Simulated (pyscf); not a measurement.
Four-centre exchange: H₃C–Al(CH₃)–F (SMILES [CH3][Al]([CH3])[F]) + HCl (SMILES Cl) -> CH₄ (SMILES C) + H₃C–Al(F)–Cl (SMILES [CH3][Al]([F])[Cl])

Gas phase, singlet surface, charge 0. Bonds broken: C1–Al2, Cl11–H12. Bonds formed: C1–H12, Al2–Cl11. Structures and frequencies: ωB97X-D3(BJ)/def2-SVP in PySCF.

Transition state (Å):

```xyz
12

C      1.1489     0.4145     0.9297
Al    -0.7703     0.1054     0.3312
C     -1.1864    -1.5084    -0.6537
F     -1.5358     1.5573    -0.0167
H      1.7542    -0.5044     0.8778
H      1.5127     1.0163     1.7814
H      1.4068     1.0384     0.0510
H     -0.6444    -2.3869    -0.2671
H     -0.9272    -1.3991    -1.7207
H     -2.2655    -1.7298    -0.6021
Cl    -1.2261    -0.2153     2.6911
H      0.0269     0.1552     2.1064
```

One imaginary mode, 744i cm⁻¹; descent along it reached the two sides named, in the forms told below.

```tsv
bond	change	reactant side (Å)	saddle	product side
C1–Al2	breaks	1.946	2.034	2.7
Cl11–H12	breaks	1.304	1.432	2.8
C1–H12	forms	3.7	1.646	1.104
Al2–Cl11	forms	2.7	2.425	2.106
```

Electronic energies relative to the separated reactants (kcal/mol):

```csv
level,barrier,reaction energy,reverse barrier
ωB97X-D3(BJ)/def2-TZVP,-0.3,-42.1,41.8
PBE/def2-TZVP,-2.0,-39.8,37.8
r²SCAN/def2-TZVP,-3.1,-42.1,39.0
B3LYP-D3(BJ)/def2-TZVP,1.1,-41.4,42.5
PBE0-D3(BJ)/def2-TZVP,-1.9,-40.7,38.7
M06-2X/def2-TZVP,0.8,-41.4,42.2
ωB97M-D3(BJ)/def2-TZVP,2.1,-40.7,42.8
HF/def2-TZVP,16.7,-44.9,61.6
```

With ωB97M-D3(BJ)/def2-TZVP energies and thermal terms (ideal gas, 1 atm, RRHO with modes under 100 cm⁻¹ raised to 100, one conformer, R ln 2 added for H₃C–Al(F)–Cl, whose frozen methyl twist is chiral though the molecule isn't, which makes ΔG somewhat too negative; none added for the chiral saddle, which makes ΔG‡ somewhat too high), in kcal/mol:

| T (K) | ΔH‡ | ΔG‡ | ΔH | ΔG |
|---|---|---|---|---|
| 298 | 1.4 | 11.8 | -38.5 | -38.1 |
| 600 | 1.4 | 22.4 | -39.3 | -37.3 |
| 900 | 1.7 | 32.9 | -40.1 | -36.1 |
| 1200 | 2.1 | 43.2 | -40.6 | -34.7 |

On the reactant side the descent ends in an adduct with a Al–Cl contact (not fully relaxed), 9.5 kcal/mol under the separated species and 9.2 kcal/mol under the saddle at ωB97X-D3(BJ)/def2-TZVP. On the product side the descent ends in a complex, 4.5 kcal/mol under the separated species and 46.3 kcal/mol under the saddle at ωB97X-D3(BJ)/def2-TZVP. At ωB97X-D3(BJ), PBE, r²SCAN, PBE0-D3(BJ) the saddle lies under the separated reactants, which points to a path from their complex (located at ωB97X-D3(BJ) alone). What is counted as formed (Al–Cl) is already present as a longer contact in the reactant adduct; forming that adduct is a step of its own. One saddle was located; it need not be the lowest between these sides.
